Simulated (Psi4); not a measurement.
# r2SCAN/def2-SVP run of C4H5N (3-butenenitrile)

What is the energy change on altering one bond length of C4H5N (3-butenenitrile) at r2SCAN/def2-SVP? The job is set up through a QCSchema input.

Program for the calculation: Psi4 1.11.

## 1. Starting point

The species is C4H5N (10 atoms), typed as a singlet with charge 0. SMILES: `C=CCC#N`. Geometry: relaxed at PBE0-D4/def2-TZVP.

Bond lengths: C1–C2 1.322 Å, C2–C3 1.502 Å, C3–C4 1.453 Å, C4–N5 1.149 Å, C1–H6 1.085 Å, C1–H7 1.083 Å, C2–H8 1.086 Å, C3–H9 1.096 Å, C3–H10 1.096 Å. Some angles: C1–C2–C3 125.6°, C2–C3–C4 113.9°, C3–C4–N5 179.2°, C1–C2–H8 120.3°, C3–C2–H8 114.1°, C2–C1–H6 121.8°, C2–C1–H7 120.8°, C2–C3–H9 110.1°, C2–C3–H10 110.1°, C4–C3–H9 108.3°.

## 2. Energy and gradient at r2SCAN/def2-SVP

Contents of job.json:

```json
{
 "schema_name": "qcschema_input",
 "schema_version": 1,
 "molecule": {
  "schema_name": "qcschema_molecule",
  "schema_version": 2,
  "symbols": ["C", "C", "C", "C", "N", "H", "H", "H", "H", "H"],
  "geometry": [-2.13501258, -1.30069849, -1.37269706, -0.62644421, -1.39216124, 0.61737352, 1.35965795, 0.52666667, 1.27462027, 1.53370172, 2.60253082, -0.51419448, 1.65143166, 4.23090782, -1.94585099, -2.03882552, 0.23300323, -2.73046528, -3.52055977, -2.76939364, -1.70604475, -0.76155963, -2.95024043, 1.94736277, 0.99097238, 1.31713911, 3.15319701, 3.21631386, -0.38323646, 1.39612966],
  "molecular_charge": 0,
  "molecular_multiplicity": 1,
  "fix_symmetry": "c1"
 },
 "driver": "gradient",
 "model": {
  "method": "r2scan",
  "basis": "def2-SVP"
 },
 "keywords": {
  "puream": true,
  "e_convergence": 1e-09,
  "d_convergence": 1e-08,
  "scf_type": "pk",
  "dft_radial_points": 99,
  "dft_spherical_points": 590,
  "scf_properties": ["QUADRUPOLE", "MULLIKEN_CHARGES", "LOWDIN_CHARGES"]
 }
}
```

Launch:

```bash
$ psi4 --qcschema job.json -n 1 --memory 1600MB
```

stdout:

```text
Psi4 1.11 release

gradient() will perform analytic gradient computation.

   => Loading Basis Set <=

    Name: DEF2-SVP
    Role: ORBITAL
    Keyword: BASIS

         ---------------------------------------------------------
                                   SCF
                              RKS Reference
                        1 Threads,   1525 MiB Core
         ---------------------------------------------------------

  ==> Geometry <==

    Molecular point group: c1
    Full point group: C1

    Geometry (in Bohr), charge = 0, multiplicity = 1:

[... 86 lines left out ...]
    Weights Tolerance      =       1.00E-15
[... 51 lines left out ...]
   @RKS iter   2:  -209.34322591757277    1.55598e-01   1.01589e-02 ADIIS/DIIS
[... 3 lines left out ...]
   @RKS iter   6:  -209.85230083074038   -1.22780e-04   6.55474e-05 DIIS
[... 3 lines left out ...]
   @RKS iter  10:  -209.85232318566341   -8.48576e-09   3.30311e-07 DIIS
[... 3 lines left out ...]
  Energy and wave function converged.
[... 37 lines left out ...]
    One-Electron Energy =                -565.2745220639455965
[... 3 lines left out ...]
    VV10 Nonlocal Energy =                  0.0000000000000000
[... 17 lines left out ...]
 Dipole Z            :         -1.0098950            1.9534815            0.9435865
[... 99 lines left out ...]
    XC_MGGA_C_R2SCAN:  1.00E-15
    XC_MGGA_X_R2SCAN:  1.00E-11

   => Molecular Quadrature <=

    Radial Scheme          =       TREUTLER
    Pruning Scheme         =           NONE
    Nuclear Scheme         =       TREUTLER

    Blocking Scheme        =         OCTREE
    BS radius alpha        =              1
    Pruning alpha          =              1
    Radial Points          =             99
    Spherical Points       =            590
    Total Points           =         548238
    Total Blocks           =           3904
    Max Points             =            256
    Max Functions          =             94
    Weights Tolerance      =       1.00E-15

  -Total Gradient:
     Atom            X                  Y                   Z
    ------   -----------------  -----------------  -----------------
       1        0.005304512561     0.000193018048     0.006603699818
       2       -0.006439239512    -0.001714166313    -0.006469809817
       3        0.002129078530    -0.000710075390     0.003314446974
[... 6 lines of this table left out ...]
      10       -0.005592912703     0.002668405385    -0.001049676254

	total time  =         12 seconds =       0.20 minutes

    Psi4 run time: 0:01:49.39
```

Wall time 1.9 min (1 thread of Intel Xeon Platinum 8259CL at 2.50GHz (Skylake/Cascade Lake), shared host); peak memory 0.92 GiB.

## 3. The distorted shape: the energy at r2SCAN/def2-SVP

Contents of c4h5n.json:

```json
{
  "schema_name": "qcschema_input",
  "schema_version": 1,
  "molecule": {
    "schema_name": "qcschema_molecule",
    "schema_version": 2,
    "symbols": ["C", "C", "C", "C", "N", "H", "H", "H", "H", "H"],
    "geometry": [-2.16387058, -1.76083546, -0.96534391, -0.65530222, -1.85229821, 1.02472667, 1.33079994, 0.0665297, 1.68197341, 1.50484372, 2.14239385, -0.10684134, 1.62257365, 3.77077085, -1.53849785, -2.03882552, 0.23300323, -2.73046528, -3.54941778, -3.22953061, -1.2986916, -0.79041764, -3.4103774, 2.35471591, 0.96211437, 0.85700214, 3.56055015, 3.18745586, -0.84337343, 1.8034828],
    "molecular_charge": 0,
    "molecular_multiplicity": 1,
    "fix_symmetry": "c1"
  },
  "driver": "energy",
  "model": {
    "method": "r2scan",
    "basis": "def2-SVP"
  },
  "keywords": {
    "reference": "rks",
    "puream": true,
    "e_convergence": 1e-09,
    "d_convergence": 1e-08,
    "scf_type": "pk",
    "dft_radial_points": 99,
    "dft_spherical_points": 590,
    "scf_properties": ["QUADRUPOLE", "MULLIKEN_CHARGES", "DIPOLE"]
  }
}
```

Launch:

```bash
$ psi4 --qcschema c4h5n.json -n 1 --memory 1600MB
```

stdout:

```text
Psi4 1.11 release

   => Loading Basis Set <=

    Name: DEF2-SVP
    Role: ORBITAL
    Keyword: BASIS

         ---------------------------------------------------------
                                   SCF
                              RKS Reference
                        1 Threads,   1525 MiB Core
         ---------------------------------------------------------

  ==> Geometry <==

    Molecular point group: c1
    Full point group: C1

    Geometry (in Bohr), charge = 0, multiplicity = 1:

[... 86 lines left out ...]
    Weights Tolerance      =       1.00E-15
[... 51 lines left out ...]
   @RKS iter   2:  -209.24263813160383    2.04929e-01   1.05405e-02 ADIIS/DIIS
[... 3 lines left out ...]
   @RKS iter   6:  -209.81565851493787   -3.32206e-04   1.03739e-04 ADIIS/DIIS
[... 3 lines left out ...]
   @RKS iter  10:  -209.81571306497207   -2.40153e-08   3.14974e-07 DIIS
[... 3 lines left out ...]
  Energy and wave function converged.
[... 37 lines left out ...]
    One-Electron Energy =                -563.4970367196099232
[... 3 lines left out ...]
    VV10 Nonlocal Energy =                  0.0000000000000000
[... 17 lines left out ...]
 Dipole Z            :         -0.7886666            1.7665785            0.9779120
[... 2 lines left out ...]
 L = 2.  Multiply by 1.3450342976 to convert [e a0^2] to [Debye ang]
 Quadrupole XX       :       -121.3958680           99.5108301          -21.8850379
 Quadrupole XY       :       -102.6689683          101.9221481           -0.7468202
 Quadrupole XZ       :        -18.1326110           20.1940659            2.0614549
[... 5 lines of this table left out ...]
 Traceless ZZ        :         46.0135322          -44.7134399            1.3000923

 ------------------------------------------------------------------------------------
  Mulliken Charges: (a.u.)
   Center  Symbol    Alpha    Beta     Spin     Total
       1     C     3.06193  3.06193  0.00000 -0.12386
       2     C     3.07354  3.07354  0.00000 -0.14709
       3     C     2.91822  2.91822  0.00000  0.16355
[... 6 lines of this table left out ...]
      10     H     0.45827  0.45827  0.00000  0.08346

   Total alpha = 18.00000, Total beta = 18.00000, Total charge =  0.00000

	total time  =         97 seconds =       1.62 minutes

    Psi4 run time: 0:01:36.94
```

The result, in JSON:

```text
{
 "driver": "energy",
 "model": {
  "method": "r2scan",
  "basis": "def2-SVP"
 },
 "success": true,
 "return_result": -209.81571306559937,
 "properties": {
  "calcinfo_nbasis": 95,
  "calcinfo_nmo": 95,
  "calcinfo_nalpha": 18,
  "calcinfo_nbeta": 18,
  "calcinfo_natom": 10,
  "nuclear_repulsion_energy": 142.50245729364804,
  "return_energy": -209.81571306559937,
  "scf_one_electron_energy": -563.4970367196099,
  "scf_two_electron_energy": 241.31077666179777,
  "scf_xc_energy": -30.13191030143526,
  "scf_dipole_moment": [-0.09196927901218976, -1.1295078895245156, 0.977911982242857],
  "scf_total_energy": -209.81571306559937,
  "scf_iterations": 13
 }
}
```

It took 99 s on 1 thread of Intel Xeon Platinum 8259CL at 2.50GHz (Skylake/Cascade Lake), shared host; peak memory 0.93 GiB.

## 4. Summary of results

At r2SCAN/def2-SVP:

```
                                                         quantity          value
                                        first shape: total energy  -209.85232 Eh
                                       first shape: dipole moment         3.72 D
                                         first shape: HOMO energy       -7.11 eV
                                         first shape: LUMO energy       -0.84 eV
                                       first shape: HOMO–LUMO gap        6.27 eV
                            first shape: largest force on an atom     1.673 eV/Å
                                    distorted shape: total energy  -209.81571 Eh
                                   distorted shape: dipole moment         3.80 D
                                     distorted shape: HOMO energy       -7.13 eV
                                     distorted shape: LUMO energy       -0.83 eV
                                   distorted shape: HOMO–LUMO gap        6.30 eV
energy change with the C1–H6 bond stretched from 1.085 to 1.411 Å       0.996 eV
```

What this shows: With the C1–H6 bond stretched from 1.085 to 1.411 Å the energy rises by 1.00 eV (96.1 kJ/mol). The first shape isn't relaxed at this level, so the change isn't measured from a minimum. The largest force (first shape) is 1.67 eV/Å: the shape isn't a stationary point for this species at this level. Mulliken charges (distorted shape) run from -0.26 on C4 to +0.16 on C3; they depend strongly on the basis.
